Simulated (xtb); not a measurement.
C3H6Cl, charge +1, triplet, at a GFN2-xTB geometry of the parent state (a state made from the parent by changing its charge; the spin is typed, not shown lowest); GFN1-xTB in xtb 6.7.1.

The xtb input:
```
$ xtb mol.xyz --gfn 1 --chrg 1 --uhf 2 --json

# file mol.xyz
10

C      1.01004519    -0.59141257     0.01804838
C      2.39623104    -0.09879675    -0.00017113
C      0.02437817     0.59306770    -0.01533662
H      0.81435877    -1.16953832     0.92361527
H      0.80953602    -1.21837179    -0.85418657
Cl    -1.66354710     0.01486371    -0.00038923
H      2.86745217     0.16131528    -0.92770128
H      2.89985337     0.14732831     0.91380985
H      0.15203642     1.22921107     0.85976434
H      0.15313749     1.18022195    -0.92392847
```

Output, abridged:

```
   ID    Z sym.   atoms
    1    6 C      1-3
    2    1 H      4, 5, 7-10
    3   17 Cl     6

           -------------------------------------------------
          |                Calculation Setup                |
           -------------------------------------------------

           -------------------------------------------------
          |                 G F N 1 - x T B                 |
           -------------------------------------------------

          ...................................................
          :                      SETUP                      :
          :.................................................:
          :  # basis functions                  34          :
          :  # atomic orbitals                  33          :
          :  # shells                           21          :
          :  # electrons                        24          :
          :  # halogen bonds                     0          :
          :  max. iterations                   250          :
          :  Hamiltonian                  GFN1-xTB          :
          :  restarted?                      false          :
          :  GBSA solvation                  false          :
          :  PC potential                    false          :
          :  electronic temp.          300.0000000     K    :
          :  accuracy                    1.0000000          :
          :  -> integral cutoff          0.2500000E+02      :
          :  -> integral neglect         0.1000000E-07      :
          :  -> SCF convergence          0.1000000E-05 Eh   :
          :  -> wf. convergence          0.2000000E-04 e    :
          :  Broyden damping             0.4000000          :
          :  net charge                          1          :
          :  unpaired electrons                  2          :
          ...................................................

 iter      E             dE          RMSdq      gap      omega  full diag
   1    -13.2543931 -0.132544E+02  0.793E+00    4.99       0.0  T
   2    -13.2730321 -0.186390E-01  0.425E+00    2.69       1.0  T
   3    -13.2562289  0.168031E-01  0.350E+00    4.92       1.0  T
   4    -13.3000032 -0.437743E-01  0.980E-01    3.58       1.0  T
   5    -13.2909662  0.903695E-02  0.124E+00    2.83       1.0  T
   6    -13.3053153 -0.143491E-01  0.786E-01    3.30       1.0  T
   7    -13.3111041 -0.578881E-02  0.448E-01    3.15       1.0  T
   8    -13.3143198 -0.321563E-02  0.415E-02    3.00       1.0  T
   9    -13.3133847  0.935045E-03  0.251E-01    3.06       1.0  T
  10    -13.3137630 -0.378290E-03  0.191E-01    2.98       1.0  T
  11    -13.3142732 -0.510231E-03  0.682E-02    3.03       1.0  T
  12    -13.3143488 -0.755288E-04  0.698E-03    3.01       4.5  T
  13    -13.3143481  0.691252E-06  0.898E-03    3.01       3.5  T
  14    -13.3143494 -0.131588E-05  0.143E-03    3.01      22.1  T
  15    -13.3143494 -0.921303E-08  0.114E-03    3.01      27.7  T
  16    -13.3143494 -0.187315E-07  0.437E-04    3.01      72.3  T
  17    -13.3143494 -0.299438E-08  0.121E-05    3.01    2610.2  T
  18    -13.3143494  0.273204E-11  0.190E-05    3.01    1664.7  T

   *** convergence criteria satisfied after 18 iterations ***

 transition dipole moment (au) for excitation:          12          13
     X       Y       Z
   0.0164  -0.0104  -0.0988  total (au/Debye):    0.101   0.256
 dE (eV)             :    3.372
 oscillator strength :  0.11844E-02

         :::::::::::::::::::::::::::::::::::::::::::::::::::::
         ::                     SUMMARY                     ::
         :::::::::::::::::::::::::::::::::::::::::::::::::::::
         :: total energy             -13.177981471488 Eh    ::
         :: gradient norm              0.038152340179 Eh/a0 ::
         :: HOMO-LUMO gap              3.011918492013 eV    ::
         ::.................................................::
         :: SCC energy               -13.314349429555 Eh    ::
         :: -> electrostatic           0.112589739865 Eh    ::
         :: repulsion energy           0.139395535327 Eh    ::
         :: dispersion energy         -0.003027577259 Eh    ::
         :: halogen bond corr.         0.000000000000 Eh    ::
         :: add. restraining           0.000000000000 Eh    ::
         :: total charge               1.000000000000 e     ::
         :::::::::::::::::::::::::::::::::::::::::::::::::::::

           -------------------------------------------------
          |                Property Printout                |
           -------------------------------------------------

    * Orbital Energies and Occupations

         #    Occupation            Energy/Eh            Energy/eV
      -------------------------------------------------------------
         1        2.0000           -1.1760408             -32.0017
         2        2.0000           -0.8858324             -24.1047
         3        2.0000           -0.8465851             -23.0368
         4        2.0000           -0.8065203             -21.9465
         5        2.0000           -0.7935838             -21.5945
         6        2.0000           -0.7642734             -20.7969
         7        2.0000           -0.7493362             -20.3905
         8        2.0000           -0.7400472             -20.1377
         9        2.0000           -0.7080956             -19.2683
        10        1.9994           -0.6870360             -18.6952
        11        1.9065           -0.6820941             -18.5607
        12        1.0940           -0.6777831             -18.4434
        13        1.0000           -0.5538528             -15.0711 (HOMO)
        14                         -0.4431668             -12.0592 (LUMO)
        15                         -0.3259245              -8.8689
        16                         -0.3127751              -8.5110
        17                         -0.3102989              -8.4437
        18                         -0.3094964              -8.4218
        19                         -0.3081638              -8.3856
        20                         -0.2979932              -8.1088
        21                         -0.2943040              -8.0084
        22                         -0.2864478              -7.7946
        23                         -0.2606939              -7.0938
        24                         -0.2313284              -6.2948
       ...                                ...                  ...
        33                          0.2365930               6.4380
      -------------------------------------------------------------
                  HL-Gap            0.1106860 Eh            3.0119 eV
             Fermi-level           -0.5892226 Eh          -16.0336 eV

  Mulliken/CM5 charges         n(s)   n(p)   n(d)
     1C    -0.02635 -0.13365   1.048  2.978  0.000
     2C    -0.05076 -0.15964   1.084  2.966  0.000
     3C     0.04205 -0.06160   1.090  2.868  0.000
     4H     0.10829  0.16404   0.892  0.000  0.000
     5H     0.10790  0.16361   0.892  0.000  0.000
     6Cl    0.35679  0.34707   1.959  4.688 -0.004
     7H     0.10445  0.15773   0.896  0.000  0.000
     8H     0.10666  0.15991   0.893  0.000  0.000
     9H     0.12448  0.18026   0.876  0.000  0.000
    10H     0.12648  0.18227   0.874  0.000  0.000

Wiberg/Mayer (AO) data.
largest (>0.10) Wiberg bond orders for each atom

 ---------------------------------------------------------------------------
     #   Z sym  total        # sym  WBO       # sym  WBO       # sym  WBO
 ---------------------------------------------------------------------------
     1   6 C    3.959 --     2 C    1.094     3 C    0.977     4 H    0.901
                             5 H    0.901
     2   6 C    3.176 --     1 C    1.094     7 H    0.935     8 H    0.932
     3   6 C    3.905 --     6 Cl   1.027     1 C    0.977     9 H    0.905
                            10 H    0.901
     4   1 H    0.987 --     1 C    0.901
     5   1 H    0.987 --     1 C    0.901
     6  17 Cl   1.410 --     3 C    1.027
     7   1 H    0.984 --     2 C    0.935
     8   1 H    0.982 --     2 C    0.932
     9   1 H    0.984 --     3 C    0.905
    10   1 H    0.984 --     3 C    0.901
 ---------------------------------------------------------------------------

Topologies differ in total number of bonds
Writing topology from bond orders to xtbtopo.mol

 dipole moment from electron density (au)
     X       Y       Z
   0.0659   0.3292  -0.0071  total (Debye):    0.853

           -------------------------------------------------
          | TOTAL ENERGY              -13.177981471488 Eh   |
          | GRADIENT NORM               0.038152340179 Eh/α |
          | HOMO-LUMO GAP               3.011918492013 eV   |
           -------------------------------------------------

normal termination of xtb
```
